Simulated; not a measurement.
Input file for the program: R-CCSD(T)/aug-cc-pVDZ on NH3 (SMILES N) with ghost functions, monomers drawn apart or pushed together.

Input:
```yaml
crystal:
  periodic: [false, false, false]
  atoms:
    - {symbol: N, position_ang: [0.30393025, -0.18054828, 0.19997360]}
    - {symbol: H, position_ang: [0.10749778, 0.32428454, 1.06416388]}
    - {symbol: H, position_ang: [0.61982082, 0.49512376, -0.48656247]}
    - {symbol: H, position_ang: [-0.57330430, -0.55874761, -0.13961966]}
basis:
  gaussian:
    orbitals: aug-cc-pVDZ
    ghost_atoms:
      - {symbol: C, position_ang: [-0.04991722, -0.67135623, 3.96671668]}
      - {symbol: N, position_ang: [0.15832847, 0.72081511, 3.55853899]}
      - {symbol: H, position_ang: [0.49087025, -1.32390918, 3.28099086]}
      - {symbol: H, position_ang: [-1.11023782, -0.91355548, 3.88061630]}
      - {symbol: H, position_ang: [0.26866479, -0.90076506, 4.99122528]}
      - {symbol: H, position_ang: [1.13580736, 0.97394060, 3.64294649]}
      - {symbol: H, position_ang: [-0.36522720, 1.35507274, 4.14952497]}
magnetization: {spin_polarized: false}
correlation: {method: ccsd_t, electrons: outside_noble_gas}
scf: {lower_state_search: off}
```

**Question.** What total energy does the run end on?

**Answer.** -56.4258 hartree (reference determinant -56.2054, T1 diagnostic 0.010).

**Question.** How many basis functions does it have, and what does it roughly cost on one machine?

**Answer.** 141 functions; very roughly 16 core-seconds.
